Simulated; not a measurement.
# Volume per atom (Å³)

A. CoSi (P2₁3)
B. CoSi2 (Fm-3m)

Plane-wave PAW calculations with the program, its PAW set soft_1. Each column's cells are at rest at that level. No structure search was made; lower ones may exist.

```
system    PBE  r2SCAN (own geometry)
------  -----  ---------------------
A       10.88                  10.52
B       12.84             (withheld)
```

### Question
Some entries are withheld; supply them.

### Answer

- B, r2SCAN (own geometry): 12.51
